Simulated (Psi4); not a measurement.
# M06-L/def2-SVPD run of BH2ClO (SMILES OBCl)

Aim: the vertical singlet–triplet gap of BH2ClO at M06-L/def2-SVPD, from 2 runs. Input form: a Python script.

Program for the calculation: Psi4 1.11.

2 further runs of the same task are left out: 2 that didn't finish.

## Step 1: The system as given

The species is BH2ClO (5 atoms), meant as a singlet with charge 0. SMILES: `OBCl`. The coordinates come from a PBE0-D4/def2-TZVP relaxation. This is one conformer, not always the lowest.

Bond lengths: O1–B2 1.340 Å, B2–Cl3 1.766 Å, O1–H4 0.963 Å, B2–H5 1.189 Å. Angles: O1–B2–Cl3 121.0°, O1–B2–H5 119.8°, Cl3–B2–H5 119.2°, B2–O1–H4 113.9°.

## Step 2: The energy at M06-L/def2-SVPD

The input, bclh2o.xyz:

```xyz
5
BClH2O
O     -0.863300    -0.618600    -0.002900
B      0.379000    -0.137200     0.137900
Cl     0.788600     1.496000    -0.395300
H     -1.477700     0.001200    -0.409700
H      1.223300    -0.815100     0.628600
```

The input, calc.py:

```python
import psi4

psi4.set_memory('1600 MB')
psi4.set_num_threads(1)
psi4.set_output_file('bclh2o.out', False)

with open('bclh2o.xyz') as f:
    atoms = ''.join(f.readlines()[2:])
mol = psi4.geometry('0 1\n' + atoms + 'symmetry c1\nno_reorient\nno_com')

options = {'basis': 'def2-SVPD', 'reference': 'rks', 'puream': True, 'e_convergence': 1e-09, 'd_convergence': 1e-08, 'scf_type': 'pk', 'dft_radial_points': 99, 'dft_spherical_points': 590}
psi4.set_options(options)

energy_value, wavefunction = psi4.energy("m06-l", molecule=mol, return_wfn=True)
psi4.oeprop(wavefunction, "QUADRUPOLE", "WIBERG_LOWDIN_INDICES", "LOWDIN_CHARGES")
print('E =', round(energy_value, 9))
```

Launch:

```sh
$ python calc.py
```

bclh2o.out:

```text
[...]
  Running in c1 symmetry.
[...]
  Nuclear repulsion =   84.721670096920306
[...]
  Multiplicity = 1
[...]
  Nalpha       = 16
  Nbeta        = 16
[...]
    Number of basis functions: 86
[...]
   @RKS iter   1:  -561.14811920826696   -1.75415e-01   8.16661e-03 ADIIS/DIIS
[...]
   @RKS iter  12:  -561.35097719706471   -6.82121e-13   3.30986e-09 DIIS
[...]
    Orbital Energies [Eh]
    ---------------------
    Doubly Occupied:
       1A   -101.152137     2A    -19.022481     3A     -9.419435
       4A     -7.129573     5A     -7.123940     6A     -7.122350
       7A     -6.730319     8A     -1.025918     9A     -0.803717
      10A     -0.557936    11A     -0.447010    12A     -0.405917
      13A     -0.373796    14A     -0.329017    15A     -0.313057
      16A     -0.295200
[...]
  @RKS Final Energy:  -561.35097719706471
   => Energetics <=
    Nuclear Repulsion Energy =             84.7216700969203060
    One-Electron Energy =                -941.1672932421840869
    Two-Electron Energy =                 336.7691757275795226
    DFT Exchange-Correlation Energy =     -41.6745297793804994
    Empirical Dispersion Energy =           0.0000000000000000
    VV10 Nonlocal Energy =                  0.0000000000000000
    Total Energy =                       -561.3509771970647080
[...]
 Multipole Moments:
 ------------------------------------------------------------------------------------
     Multipole            Electronic (a.u.)      Nuclear  (a.u.)        Total (a.u.)
 ------------------------------------------------------------------------------------
 L = 1.  Multiply by 2.5417464519 to convert [e a0] to [Debye]
 Dipole X            :        -15.8135435           15.3831266           -0.4304169
 Dipole Y            :        -35.8170506           35.8732380            0.0561873
 Dipole Z            :         10.8899914          -11.0263630           -0.1363716
 Magnitude           :                                                    0.4549868
 L = 2.  Multiply by 1.3450342976 to convert [e a0^2] to [Debye ang]
 Quadrupole XX       :        -92.0748676           74.7519917          -17.3228759
 Quadrupole XY       :        -83.9206789           82.3812344           -1.5394445
[...]
```

On the terminal:

```text
E = -561.350977197
```

It took 16 s on 1 thread of Intel Xeon 6975P-C (Granite Rapids), shared host; peak memory 0.86 GiB.

## Step 3: The triplet: energy and forces at UM06-L/def2-SVPD

bclh2o.xyz is that of step 2.

The input, bclh2o.py:

```python
import psi4

psi4.set_memory('1600 MB')
psi4.set_num_threads(1)
psi4.core.set_output_file('psi4.out', False)

with open('bclh2o.xyz') as f:
    atoms = ''.join(f.readlines()[2:])
mol = psi4.geometry('0 3\n' + atoms + 'symmetry c1')

psi4.set_options({
    'basis': 'def2-SVPD',
    'reference': 'uks',
    'puream': True,
    'e_convergence': 1e-09,
    'd_convergence': 1e-08,
    'scf_type': 'pk',
    'dft_radial_points': 99,
    'dft_spherical_points': 590,
    'maxiter': 200,
})

E = psi4.gradient("m06-l")
print('gradient / Eh bohr^-1')
print(E.np.round(6))
```

Launch:

```sh
$ python bclh2o.py
```

psi4.out:

```text
[...]
  Running in c1 symmetry.
[...]
  Nuclear repulsion =   84.721670096920292
[...]
  Multiplicity = 3
[...]
  Nalpha       = 17
  Nbeta        = 15
[...]
    Number of basis functions: 86
[...]
   @UKS iter   1:  -560.71883255857847    2.53872e-01   9.93829e-03 ADIIS/DIIS
[...]
   @UKS iter  35:  -561.10009222463896   -2.50111e-12   1.61652e-09 DIIS
[...]
   @S^2 Observed:                2.005964693E+00
[...]
    Orbital Energies [Eh]
    ---------------------
    Alpha Occupied:
       1A   -101.212494     2A    -19.016139     3A     -9.475027
       4A     -7.189441     5A     -7.181530     6A     -7.176572
       7A     -6.671198     8A     -1.025106     9A     -0.847937
      10A     -0.559824    11A     -0.473351    12A     -0.426439
      13A     -0.388344    14A     -0.357647    15A     -0.345316
      16A     -0.336975    17A     -0.068952
    Alpha Virtual:
      18A     -0.003013    19A      0.025833    20A      0.043708
      21A      0.068254    22A      0.073482    23A      0.080660
      24A      0.093327    25A      0.121648    26A      0.124903
[...]
  @UKS Final Energy:  -561.10009222463896
   => Energetics <=
    Nuclear Repulsion Energy =             84.7216700969202918
    One-Electron Energy =                -940.3981479644719457
    Two-Electron Energy =                 336.1903091300005144
    DFT Exchange-Correlation Energy =     -41.6139234870878880
    Empirical Dispersion Energy =           0.0000000000000000
    VV10 Nonlocal Energy =                  0.0000000000000000
    Total Energy =                       -561.1000922246389564
[...]
 Multipole Moments:
 ------------------------------------------------------------------------------------
     Multipole            Electronic (a.u.)      Nuclear  (a.u.)        Total (a.u.)
 ------------------------------------------------------------------------------------
 L = 1.  Multiply by 2.5417464519 to convert [e a0] to [Debye]
 Dipole X            :          0.9903037           -1.3289311           -0.3386274
 Dipole Y            :          2.4873299           -2.0113007            0.4760292
 Dipole Z            :         -0.7090095            0.4375798           -0.2714297
 Magnitude           :                                                    0.6441633
[...]
  -Total Gradient:
     Atom            X                  Y                   Z
    ------   -----------------  -----------------  -----------------
       1        0.074408435074     0.023460211127    -0.000495101687
       2       -0.029514735374    -0.022762869148    -0.004253329034
       3       -0.016267470941    -0.017636807870     0.001450740343
       4       -0.001755485532     0.008220198035     0.006692055550
       5       -0.026981415605     0.008617254873    -0.003384685703
[...]
```

On the terminal:

```text
gradient / Eh bohr^-1
[[ 0.074408  0.02346  -0.000495]
 [-0.029515 -0.022763 -0.004253]
 [-0.016267 -0.017637  0.001451]
 [-0.001755  0.00822   0.006692]
 [-0.026981  0.008617 -0.003385]]
```

Run time: 64 s. Hardware: 1 thread of Intel Xeon 6975P-C (Granite Rapids), shared host; peak memory 0.86 GiB.

## Step 4: Results

At M06-L/def2-SVPD:

| quantity | value |
| --- | --- |
| singlet: total energy | -561.35098 Eh |
| singlet: dipole moment | 1.16 D |
| singlet: HOMO energy | -8.03 eV |
| singlet: LUMO energy | -1.04 eV |
| singlet: HOMO–LUMO gap | 7.00 eV |
| triplet: total energy | -561.10009 Eh |
| triplet: dipole moment | 1.64 D |
| triplet: HOMO energy (highest over α and β) | -1.88 eV |
| triplet: ⟨S²⟩ | 2.006 |
| triplet: largest force on an atom | 4.012 eV/Å |
| vertical energy of the triplet above the singlet | 6.827 eV |

In words: At this shape the triplet lies 6.83 eV (157 kcal/mol) above the singlet.
